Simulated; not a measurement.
Born–Oppenheimer molecular dynamics of C2H4N (7 atoms, charge 1, multiplicity 1). It starts from a relaxed structure.

Method: RKS B3LYP-D4/def2-SVP.

- ensemble: NVT, Nosé–Hoover chain
- time step: 0.5 fs
- steps asked: 150
- set temperature: 300 K
- thermostat: time constant 100 fs, chain length 3
- temperature schedule: 37 steps to 300 K, then 113 steps to 75 K
- seed: 373104

Frames 2.5 fs apart, positions in Å, forces in eV/Å.

Velocities at 0.0 fs (Å/ps):

```
C -3.24 -2.24 -4.42
C 2.77 3.42 5.92
N 0.75 -0.74 -4.46
H 10.09 -28.06 18.12
H -6.29 19.00 -1.29
H -2.42 10.40 3.94
H -6.14 -5.15 23.23
```

```xyz
7
Properties=species:S:1:pos:R:3:forces:R:3 time_fs=0.0 energy_less_start_eV=0.000 T=300
C -0.555 0.630 -0.411 0.00 0.00 0.00
C 0.299 -0.339 0.221 0.00 0.00 0.00
N 0.980 -1.113 0.727 0.00 0.00 0.00
H -0.113 1.634 -0.291 0.00 0.00 0.00
H -1.551 0.600 0.064 0.00 0.00 0.00
H -0.645 0.387 -1.484 0.00 0.00 0.00
H 1.585 -1.800 1.174 0.00 0.00 0.00
7
Properties=species:S:1:pos:R:3:forces:R:3 time_fs=2.5 energy_less_start_eV=0.058 T=211
C -0.563 0.624 -0.421 -0.06 -0.39 1.03
C 0.305 -0.331 0.236 -0.86 0.13 -0.68
N 0.983 -1.116 0.716 0.81 -0.85 0.87
H -0.085 1.576 -0.247 0.21 0.96 -0.14
H -1.563 0.646 0.060 0.23 -0.17 -0.06
H -0.651 0.411 -1.482 0.04 -0.17 -0.57
H 1.564 -1.805 1.227 -0.37 0.50 -0.44
7
Properties=species:S:1:pos:R:3:forces:R:3 time_fs=5.0 energy_less_start_eV=0.100 T=146
C -0.571 0.617 -0.427 0.73 0.45 0.89
C 0.307 -0.322 0.247 -0.85 -0.52 -0.76
N 0.988 -1.121 0.709 -0.03 0.20 0.39
H -0.048 1.567 -0.212 -0.26 0.36 -0.45
H -1.565 0.682 0.053 0.09 -0.28 0.03
H -0.654 0.426 -1.507 0.14 -0.11 -0.02
H 1.526 -1.787 1.257 0.18 -0.09 -0.07
7
Properties=species:S:1:pos:R:3:forces:R:3 time_fs=7.5 energy_less_start_eV=0.167 T=43
C -0.576 0.611 -0.428 1.40 1.18 0.34
C 0.305 -0.315 0.254 -0.44 -1.21 -0.58
N 0.994 -1.126 0.703 -0.84 1.19 -0.14
H -0.025 1.579 -0.204 -0.67 -0.32 -0.62
H -1.561 0.701 0.048 -0.14 -0.31 0.12
H -0.649 0.434 -1.533 0.18 -0.06 0.67
H 1.497 -1.774 1.283 0.51 -0.48 0.22
7
Properties=species:S:1:pos:R:3:forces:R:3 time_fs=10.0 energy_less_start_eV=0.144 T=79
C -0.574 0.611 -0.427 1.03 1.01 0.47
C 0.301 -0.314 0.258 -0.27 -1.19 -0.58
N 0.996 -1.126 0.698 -0.35 0.48 0.58
H -0.041 1.577 -0.231 -0.43 -0.03 -0.41
H -1.564 0.702 0.049 -0.02 -0.32 0.02
H -0.633 0.438 -1.524 0.08 -0.19 0.40
H 1.494 -1.782 1.316 -0.04 0.24 -0.47
7
Properties=species:S:1:pos:R:3:forces:R:3 time_fs=12.5 energy_less_start_eV=0.111 T=129
C -0.567 0.616 -0.424 0.16 0.19 0.93
C 0.295 -0.319 0.260 -0.18 -0.71 -0.62
N 0.997 -1.125 0.695 -0.12 0.06 0.87
H -0.079 1.576 -0.281 0.16 0.78 -0.01
H -1.567 0.683 0.051 0.18 -0.27 -0.13
H -0.614 0.430 -1.495 -0.08 -0.40 -0.42
H 1.492 -1.780 1.324 -0.13 0.35 -0.61
7
Properties=species:S:1:pos:R:3:forces:R:3 time_fs=15.0 energy_less_start_eV=0.068 T=197
C -0.559 0.623 -0.416 0.04 0.10 0.40
C 0.289 -0.328 0.258 -0.02 -0.08 -0.57
N 0.997 -1.122 0.695 -0.56 0.50 0.24
H -0.112 1.616 -0.334 0.20 0.40 0.21
H -1.562 0.648 0.046 0.05 -0.14 -0.10
H -0.598 0.400 -1.486 -0.16 -0.35 -0.30
H 1.485 -1.762 1.300 0.45 -0.43 0.12
7
Properties=species:S:1:pos:R:3:forces:R:3 time_fs=17.5 energy_less_start_eV=0.069 T=195
C -0.550 0.630 -0.407 0.22 0.47 -0.77
C 0.282 -0.337 0.254 0.04 0.61 -0.49
N 0.994 -1.118 0.696 -0.25 0.02 0.40
H -0.133 1.675 -0.374 -0.09 -0.73 0.30
H -1.555 0.606 0.036 -0.18 0.03 0.01
H -0.591 0.350 -1.491 -0.14 0.00 0.47
H 1.502 -1.765 1.279 0.40 -0.39 0.09
7
Properties=species:S:1:pos:R:3:forces:R:3 time_fs=20.0 energy_less_start_eV=0.095 T=157
C -0.541 0.639 -0.401 -0.35 -0.03 -1.06
C 0.276 -0.343 0.247 0.31 0.87 -0.20
N 0.991 -1.114 0.699 0.44 -0.90 0.94
H -0.159 1.696 -0.397 0.00 -0.79 0.36
H -1.556 0.565 0.025 -0.04 0.20 0.00
H -0.592 0.299 -1.472 -0.10 0.27 0.47
H 1.540 -1.787 1.260 -0.26 0.38 -0.51
7
Properties=species:S:1:pos:R:3:forces:R:3 time_fs=22.5 energy_less_start_eV=0.115 T=127
C -0.533 0.647 -0.400 -1.20 -1.29 -0.40
C 0.271 -0.345 0.239 1.04 0.39 0.46
N 0.989 -1.113 0.706 -0.18 -0.20 0.27
H -0.182 1.677 -0.399 0.42 0.30 0.32
H -1.560 0.535 0.014 0.18 0.35 0.00
H -0.600 0.263 -1.430 -0.09 0.27 -0.38
H 1.565 -1.793 1.216 -0.16 0.19 -0.27
7
Properties=species:S:1:pos:R:3:forces:R:3 time_fs=25.0 energy_less_start_eV=0.141 T=87
C -0.532 0.650 -0.401 -1.19 -1.59 -0.05
C 0.271 -0.345 0.233 1.37 0.01 0.85
N 0.987 -1.112 0.714 -0.99 0.78 -0.54
H -0.182 1.670 -0.382 0.49 0.59 0.21
H -1.554 0.526 0.004 0.01 0.38 0.15
H -0.613 0.244 -1.409 -0.04 0.29 -0.86
H 1.584 -1.789 1.157 0.35 -0.45 0.25
7
Properties=species:S:1:pos:R:3:forces:R:3 time_fs=27.5 energy_less_start_eV=0.097 T=155
C -0.535 0.645 -0.403 -0.42 -0.57 -0.58
C 0.278 -0.345 0.231 0.62 0.47 0.45
N 0.980 -1.110 0.721 0.06 -0.26 -0.01
H -0.156 1.691 -0.352 0.02 -0.54 0.03
H -1.549 0.539 0.003 -0.26 0.29 0.30
H -0.628 0.243 -1.433 0.09 0.55 -0.20
H 1.618 -1.806 1.108 -0.10 0.05 0.02
```

Of the whole run (75 fs, mean temperature of the second half 147 K): The conserved energy stayed within 0.12 meV per atom of its start (net change 0.11 meV per atom), so the integration is sound. The schedule's set-point averaged 150 K over the second half and the system 147 K. A run of 0.075 ps of so small a system gives no equilibrium averages. Limits of this set-up: the dipole of an ion depends on the origin.

Run time: 2.6 min on 1 CPU thread of a shared host.
